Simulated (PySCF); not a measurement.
**Substituent chemical shifts**

Parent skeleton `[CH2:1]1[CH2:2][CH2:3]1`; one hydrogen on atom 1 is replaced by X. Hydrogens on one atom are averaged.

All values are calculated (PySCF 2.14): PBE0-D3(BJ)/def2-SVP geometry, NMR shieldings at PBE0/pcSseg-1/GIAO. Isolated molecule, equivalent nuclei averaged, one conformer, non-relativistic.

Referencing at the same level of theory: ¹³C and ¹H against TMS.

Parent (X = H): C1 -1.4, C2/C3 -1.4, H(C1) 0.26, H(C2)/H(C3) 0.26 ppm. Effects are Δδ = δ(X) − δ(H), positive for deshielding.

Known members:
| X | C1 | C2/C3 | H(C1) | H(C2)/H(C3) |
| --- | --- | --- | --- | --- |
| C2F5 | +13.6 | +4.4 | +0.93 | +0.52 |
| cPr | +18.5 | +7.3 | -0.60 | +0.07 |
| CF=CF2 | +10.1 | +6.7 | +1.12 | +0.54 |
| OCH3 | +55.7 | +7.8 | +2.51 | +0.16 |
| COO- | +18.1 | +5.7 | +0.37 | -0.34 |

Four more derivatives gave (Δδ, ppm):
| compound | C1 | C2/C3 | H(C1) | H(C2)/H(C3) |
| --- | --- | --- | --- | --- |
| 1 | +18.5 | +14.8 | +0.85 | +0.87 |
| 2 | -2.2 | +8.0 | -1.06 | +0.35 |
| 3 | +46.5 | +13.8 | +2.11 | +0.70 |
| 4 | +10.9 | +8.2 | +0.57 | +0.15 |

Their substituents are B(OH)2, BH2, CH2CN, N=CH2. Which is which?

## Answers

1: X = BH2 (BC1CC1); 2: X = B(OH)2 (OB(O)C1CC1); 3: X = N=CH2 (C=NC1CC1); 4: X = CH2CN (N#CCC1CC1).

Cost: 10 timed runs behind this (PBE0/pcSseg-1 NMR shielding; inputs of 9 to 16 atoms) needed 2.5 to 36 s of wall time each (median 14 s), on one thread of various AMD EPYC, Arm Neoverse and Intel Xeon processors (where recorded). Some hosts were shared, so the times are rough.
